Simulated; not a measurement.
A made-up structure of C3H3O (charge -1), singlet:

```csv
atom,x (Å),y (Å),z (Å)
C1,-0.6764,1.0982,-0.0514
C2,0.0150,0.0375,-0.4218
C3,0.6551,-1.1009,-0.0078
O4,0.2640,-2.2950,0.0349
H5,0.4160,0.8262,-1.0055
H6,-1.0024,1.2781,0.9847
H7,1.7373,-0.8924,0.2174
```

It is relaxed with PBE-D4/def2-SVPD and then PBE0-D4/def2-TZVPD. Atoms count as bonded within 1.22 times the sum of their covalent radii (H–H: 0.88 Å). The end point is not checked to be a true minimum.

Does its bonding change? (Judge from chemistry; the calculation decides.)

By the calculation: No: no bond forms or breaks.

Where it ends: The first stage lowers the energy by 2.15 eV in 12 steps. It ends as C₃H₃O ([CH][CH][CH][O]), total charge -1:
```
7
angstrom
C -0.8110 1.1329 0.0936
C 0.2695 0.4219 -0.3452
C 0.6464 -0.9347 0.0083
O 0.0942 -1.7272 0.7583
H 0.9860 0.8638 -1.0538
H -1.3690 0.4713 0.7905
H 1.5925 -1.2762 -0.5012
```

Labels in which every atom is bracketed show which atoms are joined, not bond orders.

For scale, one of the runs: PBE0-D4/def2-TZVPD relaxation, 178 basis functions, launched by `dft run in.yaml --threads 2 --pin off --events-out ev --progress --plain --max-ram 4352MiB`. Hardware: 2 CPU threads of an Arm Neoverse V1, shared host. Wall time about 21 s.
